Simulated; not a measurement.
## Which isomer of CH4ClSi− gives these data?

These gas-phase data were calculated for one isomer of CH4ClSi− at r2SCAN-D4/def2-SVPD (harmonic, unscaled wavenumbers; equilibrium rotational constants with average atomic masses):

* rotational constants: 21.44, 3.102, 2.855 GHz
* all wavenumbers above 1500 cm⁻¹: 3159, 3075, 2153, 2151

Candidates:

(1) `C[SiH-]Cl`, a singlet
(2) `[CH2-][SiH2]Cl`, a singlet

**Question.** Which candidate do the data belong to?

**Answer.** Candidate (2). 2 modes lie between 2750 and 3290 cm⁻¹, one for each C–H bond, while (1) has 3.

The same quantities for all candidates:

|  | rotational constants (GHz) | wavenumbers above 1500 cm⁻¹ | E above the lowest, r2SCAN-D4/def2-SVPD (kcal/mol) |
| --- | --- | --- | --- |
| (1) | 13.37, 3.789, 3.093 | 3079, 3061, 2970, 1899 | 0.0 |
| (2) | 21.44, 3.102, 2.855 | 3159, 3075, 2153, 2151 | 9.4 |

Each candidate is one conformer. Programs: an electronic-structure code.

Timing: 4 timed runs behind this (inputs of 7 atoms) needed 6 to 28 s of wall time each, on 2 threads of Intel Xeon 6975P-C (Granite Rapids). The hosts were shared, so the times are rough. The program was a development build.
